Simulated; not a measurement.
in.yaml

```yaml
crystal:
  periodic: [false, false, false]
  atoms:
    - {symbol: B, position_ang: [0.000000, 0.076478, 1.229861]}
    - {symbol: P, position_ang: [0.000000, -0.064382, -0.404554]}
    - {symbol: H, position_ang: [0.000000, 1.158163, -0.759435]}
basis:
  gaussian: {orbitals: 6-31G}
magnetization: {spin_polarized: false, initial_magnetization: 3}
hamiltonian: {pseudopotentials: {relativity: scalar}}
correlation: {method: mp2, electrons: valence}
accuracy: high
```

```sh
$ dft run in.yaml --threads 1 --pin off --events-out ev --progress --plain --max-ram 2393MiB
```

Log:

```
528 factors; integrals over basis functions are off by at most 3.0e-9 eV
mean field evaluation 1: about -9970.4732 eV, gradient 9.9e0 eV
mean field evaluation 2: about -9970.4797 eV, gradient 9.9e0 eV
mean field evaluation 4: about -9972.1219 eV, gradient 1.7e0 eV
mean field evaluation 8: about -9972.1815 eV, gradient 1.7e-3 eV
mean field evaluation 16: about -9971.2311 eV, gradient 5.0e-3 eV
mean field evaluation 32: about -9971.6650 eV, gradient 2.5e0 eV
mean field -9972.18147172 eV, -366.4709096985 hartree, gradient 6.4e-8 eV, S^2 3.750000; 10 other end points of the search recorded, 0 dependent functions left out
mean field evaluation 64: about -9970.5433 eV, gradient 8.5e0 eV
mean field evaluation 96: about -9971.7835 eV, gradient 1.2e0 eV
6 core orbitals not correlated: weight in the atoms' cores, before any rotation towards them, 1.000 or more for the frozen orbitals, at most 0.000 for the correlated occupied ones
reference -9972.18147172 eV, -366.4709096985 hartree; 6, 3 occupied and 12, 15 virtual orbitals, 528 factors
second order -1.64989345 eV of doubles, -0.03148332 eV of singles
Total energy: -9973.86284850 eV, -366.5326991551 hartree
Relativity: scalar
```

Ran on 1 thread of Arm Neoverse V2, shared host: 0.52 s wall, 0.07 GiB peak host memory.
